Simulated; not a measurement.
This script for the interaction energy of a dimer with the counterpoise correction of FH with the program's Python interface holds a mistake.

`dimer_fh.py`
```python
"""Interaction energy of two FH molecules, with the counterpoise correction."""

import dft as az

FIRST = [
    ("H", (0.0, 0.0, -0.4675)),
    ("F", (0.0, 0.0, 0.4675)),
]
SECOND = [
    ("H", (-1.4666, 0.891, -1.8636)),
    ("F", (-2.0145, 1.4065, -1.3084)),
]

def energy(atoms, ghosts=()):
    molecule = az.Crystal.molecule()
    for symbol, xyz in atoms:
        molecule = molecule.atom(symbol, xyz)
    calc = (
        molecule.calculation()
        .basis(gaussian="cc-pVDZ")
        .functional("pbe", dispersion="d4")
        .hubbard("H", "p", u_eff=4.0)
    )
    deck = calc.input()
    if ghosts:
        deck = deck.set(az.key.basis.gaussian.ghost_atoms, [{"symbol": s, "position_ang": list(xyz)} for s, xyz in ghosts])
    return az.Session.from_dict(deck).plan().execute().report["free_energy_ev"]

# ghost atoms carry the functions of the partner
both = energy(FIRST + SECOND)
alone = energy(FIRST) + energy(SECOND)
ghosted = energy(FIRST, SECOND) + energy(SECOND, FIRST)
print(f"dimer {both:.6f} eV")
print(f"interaction, uncorrected   {(both - alone):8.3f} eV")
print(f"interaction, counterpoise  {(both - ghosted):8.3f} eV")
print(f"basis-set superposition    {(alone - ghosted):8.3f} eV")
```

```console
$ python dimer_fh.py
Traceback (most recent call last):
  File "dimer_fh.py", line 30, in <module>
    both = energy(FIRST + SECOND)
  File "dimer_fh.py", line 27, in energy
    return az.Session.from_dict(deck).plan().execute().report["free_energy_ev"]
           ~~~~~~~~~~~~~~~~~~~~^^^^^^
dft.RefusalError: invalid value for `basis.gaussian`: such a run doesn't read hamiltonian.hubbard; remove what it names
$ echo $?
1
```

What is wrong, and how is it mended?

The fault: a Hubbard U isn't read in a Gaussian basis. The change:

```diff
--- before
+++ after
@@ -21,3 +21,2 @@
         .functional("pbe", dispersion="d4")
-        .hubbard("H", "p", u_eff=4.0)
     )
```

After the fix:

```console
$ python dimer_fh.py
dimer -5460.530607 eV
interaction, uncorrected      0.010 eV
interaction, counterpoise     0.112 eV
basis-set superposition       0.102 eV
```

Reading the output:
- Total energies depend on the basis set; only differences at equal settings carry meaning.
- The dimer is a generated trial pose of unrelaxed monomers, not a minimum, so the figure is no binding energy, and the basis set is small.
- The whole script took 1.2 s on 1 thread of Arm Neoverse V2, on a shared host, peak memory 0.13 GiB.
